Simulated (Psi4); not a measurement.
# MP3/cc-pVDZ run of C2Cl2O2 (oxalyl chloride)

Aim: the vertical ionisation energy of C2Cl2O2 (oxalyl chloride) at MP3/cc-pVDZ, from 2 runs. 

The results are computed with Psi4 1.11.

### Step 1. The structure to begin with

C2Cl2O2: 6 atoms, total charge 0, spin state singlet. SMILES: `O=C(Cl)C(=O)Cl`. The shape is that of a PBE0-D4/def2-TZVP optimisation. This is one conformer, not always the lowest.

Bond lengths: O1–C2 1.178 Å, C2–Cl3 1.739 Å, C2–C4 1.549 Å, C4–O5 1.178 Å, C4–Cl6 1.739 Å. Angles: O1–C2–Cl3 124.1°, O1–C2–C4 124.2°, Cl3–C2–C4 111.7°, C2–C4–O5 124.2°, C2–C4–Cl6 111.7°, O5–C4–Cl6 124.1°.

### Step 2. The energy at MP3/cc-pVDZ

File calc.py:

```python
import psi4

psi4.set_memory('2200 MB')
psi4.set_num_threads(1)
psi4.core.set_output_file('psi4.out', False)

molecule = psi4.geometry("""
0 1
O
C 1 1.177653
Cl 2 1.738515 1 124.08737
C 2 1.54949 1 124.22892 3 179.9464
O 4 1.177653 2 124.22828 1 -179.42555
Cl 4 1.738518 5 124.08724 2 -179.95462
symmetry c1
no_reorient
no_com
""")

psi4.set_options({
    'basis': 'cc-pVDZ',
    'puream': True,
    'e_convergence': 1e-09,
    'd_convergence': 1e-08,
    'scf_type': 'pk',
    'num_frozen_docc': 14,
    'mp_type': 'conv',
})

energy_value = psi4.energy("mp3", molecule=molecule)
print(f'mp3 energy: {energy_value:.10f} Eh')
```

Started as:

```console
python calc.py
```

psi4.out:

```text
[...]
  Running in c1 symmetry.
[...]
  Nuclear repulsion =  328.320597739926541
[...]
  Multiplicity = 1
[...]
  Nalpha       = 31
  Nbeta        = 31
[...]
    Number of basis functions: 92
[...]
   @RHF iter   1: -1144.28260860045521   -4.51401e-01   6.96484e-03 ADIIS/DIIS
[...]
   @RHF iter  12: -1144.46618574100489   -2.27374e-12   3.90849e-09 DIIS
[...]
    Orbital Energies [Eh]
    ---------------------
    Doubly Occupied:
       1A   -104.877041     2A   -104.877041     3A    -20.642776
       4A    -20.642773     5A    -11.451661     6A    -11.451155
       7A    -10.605211     8A    -10.605195     9A     -8.072673
      10A     -8.072673    11A     -8.069130    12A     -8.069129
      13A     -8.068798    14A     -8.068798    15A     -1.506458
      16A     -1.489540    17A     -1.179403    18A     -1.175372
      19A     -0.953255    20A     -0.783962    21A     -0.748638
      22A     -0.724407    23A     -0.677806    24A     -0.667806
      25A     -0.601569    26A     -0.561584    27A     -0.511436
      28A     -0.500271    29A     -0.490158    30A     -0.487891
      31A     -0.466552
[...]
  @RHF Final Energy: -1144.46618574100489
   => Energetics <=
    Nuclear Repulsion Energy =            328.3205977399265407
    One-Electron Energy =               -2231.3732429139513442
    Two-Electron Energy =                 758.5864594330198543
    Total Energy =                      -1144.4661857410048924
[...]
 Multipole Moments:
 ------------------------------------------------------------------------------------
     Multipole            Electronic (a.u.)      Nuclear  (a.u.)        Total (a.u.)
 ------------------------------------------------------------------------------------
 L = 1.  Multiply by 2.5417464519 to convert [e a0] to [Debye]
 Dipole X            :         -0.0118467            0.0079218           -0.0039249
 Dipole Y            :         -0.0000069            0.0000056           -0.0000013
 Dipole Z            :          0.0000580           -0.0000404            0.0000176
 Magnitude           :                                                    0.0039250
[...]
	SCS-MP2 Total Energy (a.u.)        : -1145.31676754597561
	SOS-MP2 Total Energy (a.u.)        : -1145.29811618595431
[...]
	SOS-PI-MP2 Total Energy (a.u.)     : -1145.36211083556577
[...]
	MP2 Total Energy (a.u.)            : -1145.35407026601843
[...]
	SCS-MP3 Total Energy (a.u.)        : -1145.31933226890669
[...]
	MP3 Total Energy (a.u.)            : -1145.36432915774321
[...]
```

The script printed:

```text
mp3 energy: -1145.3643291577 Eh
```

Wall time 19 s (1 thread of Intel Xeon 6975P-C (Granite Rapids), shared host); peak memory 0.6 GiB.

### Step 3. The doublet cation at the same level

File input.in:

```
memory 2200 mb

molecule mol {
  1 2
  O     -0.667520     0.058180    -1.601430
  C     -0.366670    -0.394680    -0.556790
  Cl    -0.691810    -2.033160    -0.075020
  C      0.367830     0.394310     0.556280
  O      0.677270    -0.061320     1.597200
  Cl     0.680910     2.036670     0.079750
  symmetry c1
  no_reorient
  no_com
}

set {
  basis           cc-pVDZ
  reference       uhf
  puream          true
  e_convergence   1e-09
  d_convergence   1e-08
  scf_type        pk
  num_frozen_docc 14
  maxiter         100
  mp_type         conv
}

e = energy("mp3")
```

Started as:

```console
psi4 input.in input.out -n 1
```

input.out:

```text
[...]
  Running in c1 symmetry.
[...]
  Nuclear repulsion =  328.320572492438885
[...]
  Multiplicity = 2
[...]
  Nalpha       = 31
  Nbeta        = 30
[...]
    Number of basis functions: 92
[...]
   @UHF iter   1: -1143.78018229636973    5.10250e-02   7.71707e-03 DIIS/ADIIS
[...]
   @UHF iter  44: -1144.05238660697523    2.02363e-11   5.90463e-09 DIIS
[...]
   @S^2 Observed:                8.624790301E-01
[...]
    Orbital Energies [Eh]
    ---------------------
    Alpha Occupied:
       1A   -105.118451     2A   -105.118450     3A    -20.961486
       4A    -20.961483     5A    -11.702196     6A    -11.701682
       7A    -10.843760     8A    -10.843744     9A     -8.315029
      10A     -8.315029    11A     -8.306227    12A     -8.306227
      13A     -8.305898    14A     -8.305897    15A     -1.808242
      16A     -1.796174    17A     -1.422353    18A     -1.410699
      19A     -1.215375    20A     -1.059554    21A     -1.031885
      22A     -0.999062    23A     -0.955512    24A     -0.941508
      25A     -0.900034    26A     -0.861556    27A     -0.762467
      28A     -0.736601    29A     -0.726342    30A     -0.723481
      31A     -0.711471
[...]
  @UHF Final Energy: -1144.05238660697523
   => Energetics <=
    Nuclear Repulsion Energy =            328.3205724924388846
    One-Electron Energy =               -2215.9611566781823058
    Two-Electron Energy =                 743.5881975787680176
    Total Energy =                      -1144.0523866069752330
  UHF NO Occupations:
  HONO-2 :   29  A 1.9840628
  HONO-1 :   30  A 1.9791091
[...]
 Multipole Moments:
 ------------------------------------------------------------------------------------
     Multipole            Electronic (a.u.)      Nuclear  (a.u.)        Total (a.u.)
 ------------------------------------------------------------------------------------
 L = 1.  Multiply by 2.5417464519 to convert [e a0] to [Debye]
 Dipole X            :          0.1855175           -0.1896151           -0.0040976
 Dipole Y            :         -0.0597744            0.0610948            0.0013205
 Dipole Z            :         -0.0804471            0.0822220            0.0017749
 Magnitude           :                                                    0.0046566
[...]
	SCS-MP2 Total Energy (a.u.)        : -1144.90599299416112
	SOS-MP2 Total Energy (a.u.)        : -1144.88385120713906
[...]
	SOS-PI-MP2 Total Energy (a.u.)     : -1144.94781002253626
[...]
	MP2 Total Energy (a.u.)            : -1144.95027656820503
[...]
	SCS-MP3 Total Energy (a.u.)        : -1144.90631106953560
[...]
	MP3 Total Energy (a.u.)            : -1144.95154886970340
[...]
```

Wall time 24 s (1 thread of Intel Xeon 6975P-C (Granite Rapids), shared host); peak memory 0.61 GiB.

### Step 4. Results

Level: MP3/cc-pVDZ, 14 core orbitals frozen.

| quantity | value |
| --- | --- |
| singlet C2Cl2O2: total energy | -1145.36433 Eh |
| singlet C2Cl2O2: HOMO energy (Hartree–Fock orbitals) | -12.70 eV |
| singlet C2Cl2O2: LUMO energy (Hartree–Fock orbitals) | 0.77 eV |
| singlet C2Cl2O2: HOMO–LUMO gap (Hartree–Fock orbitals) | 13.47 eV |
| singlet C2Cl2O2: correlation energy (14 core orbitals frozen) | -898.1 mEh |
| doublet cation: total energy | -1144.95155 Eh |
| doublet cation: HOMO energy (Hartree–Fock orbitals) (highest over α and β) | -17.83 eV |
| doublet cation: LUMO energy (Hartree–Fock orbitals) (lowest over α and β) | -9.73 eV |
| doublet cation: correlation energy (14 core orbitals frozen) | -899.2 mEh |
| doublet cation: ⟨S²⟩ of the reference determinant | 0.862 |
| vertical ionisation energy (to the doublet cation) | 11.232 eV |

What this shows: Removing an electron at fixed nuclei costs 11.23 eV (259 kcal/mol). ⟨S²⟩ (doublet cation) is 0.86 where a pure doublet has 0.75: the reference is spin-contaminated.
